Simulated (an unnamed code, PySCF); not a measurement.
Dimer: H2O (SMILES O) (first 3 atoms) with CH4 (SMILES C); geometry from B3LYP-D3(BJ)/def2-TZVP, rigid monomers moved along the line of their centres of mass till H3···C4 is 3.84 Å.
(charge 0, multiplicity 1):
```xyz
8

O     -0.1179     0.4764    -0.5500
H      0.7118     0.0254    -0.3627
H     -0.4437     0.7588     0.3109
C      0.0135    -0.2993     3.9766
H      1.0216     0.0147     3.7077
H     -0.6501     0.5656     3.9769
H     -0.3472    -1.0404     3.2645
H      0.0279    -0.7352     4.9742
```

Interaction energies are E(AB) − E(A) − E(B) at the monomers' geometry in the complex; basis-set methods are counterpoise corrected.

Correlated levels freeze the cores. CBS(a, b) extrapolates the correlation energy as X⁻³ and adds the Hartree–Fock energy of set b.

Run with the unnamed code (Gaussian orbitals); PySCF for the dispersion terms. Values without a source in brackets are computed.

PBE/def2-TZVPPD gives -0.25 kcal/mol for the interaction energy.

Question: Where do these levels fall relative to PBE: PBE-D3(BJ)/def2-TZVPPD, r2SCAN/def2-TZVPPD, B3LYP/def2-TZVPPD, wB97M-V/def2-TZVPPD, MP2/CBS(aug-cc-pVDZ, aug-cc-pVTZ), CCSD(T)/CBS(aug-cc-pVDZ, aug-cc-pVTZ).

Answer: PBE-D3(BJ)/def2-TZVPPD -0.18; r2SCAN/def2-TZVPPD 0.01; B3LYP/def2-TZVPPD 0.20; wB97M-V/def2-TZVPPD -0.04; MP2/CBS(aug-cc-pVDZ, aug-cc-pVTZ) -0.03; CCSD(T)/CBS(aug-cc-pVDZ, aug-cc-pVTZ) -0.05 kcal/mol. 2 of 6 lie above PBE; the widest gap is to B3LYP/def2-TZVPPD.

The unnamed code is an electronic-structure program.
